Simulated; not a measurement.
System: bismuth atom, Bi (charge 0, quartet).

Basis-set convergence of Hartree-Fock and CCSD(T) correlation energies (hartree) with the program. Cores are frozen in the correlated levels unless marked. Open shells are spin-unrestricted. No spin-orbit coupling. Frozen are the shells of the preceding noble gas and the d and f shells that filled before the atom's block. In def2 rows, elements after Kr have scalar-relativistic effective core potentials.

```
basis       functions       E(HF)  E(corr, CCSD(T))
----------  ---------  ----------  ----------------
def2-SVP           26  -213.59116          -0.04790
def2-TZVPP         50  -213.59378          -0.06262
def2-QZVPP         82  -213.59451          -0.06699
```

Extrapolating the two largest sets (X = 3 and 4) as X^-3: E(corr) = (64·(-0.06699) - 27·(-0.06262))/37 = -0.0702 Eh, an estimate of the basis-set limit. The largest set recovers 95.5 % of it, the smallest 68.3 %.
